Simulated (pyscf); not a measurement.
PySCF, gas phase, ωB97X-D3(BJ)/def2-SVP geometries. MP2 and CC: frozen core, UHF for open shells. ΔMP2 is the change of the MP2 total energy from the triple- to the quadruple-zeta basis.

Q: `[PH]=[PH]` + `[SiH2]` [singlet] -> `[P]#[P]` + `[SiH4]`
Surface: singlet. Broken: H–P, H–P. Formed: H–Si, H–Si. Give ΔE‡ and ΔE from CCSD(T)/def2-TZVPP + ΔMP2(QZVPP), relative to the separated reactants, with the diphosphene as its trans isomer.

A: ΔE‡ = 0.6 kcal/mol, ΔE = -52.2 kcal/mol. Zero-point energy shifts the barrier by +0.3 kcal/mol. It is a concerted two-bond exchange, with an imaginary mode of 665i cm⁻¹. Both hydrogens leave from the same side of the P–P bond, so the saddle belongs to cis-diphosphene; turning the trans isomer into the cis one has a barrier of its own, which is not included here. On the reactant side the descent ends in an adduct with a H–Si contact, 8.5 kcal/mol under the separated species and 8.7 kcal/mol under the saddle at ωB97X-D3(BJ)/def2-TZVP. What is counted as formed (H–Si) is already present as a longer contact in the reactant adduct; forming that adduct is a step of its own. One saddle was located; it need not be the lowest between these sides. The CCSD(T) − MP2 part came from the unnamed code, without density fitting, on the same reference.
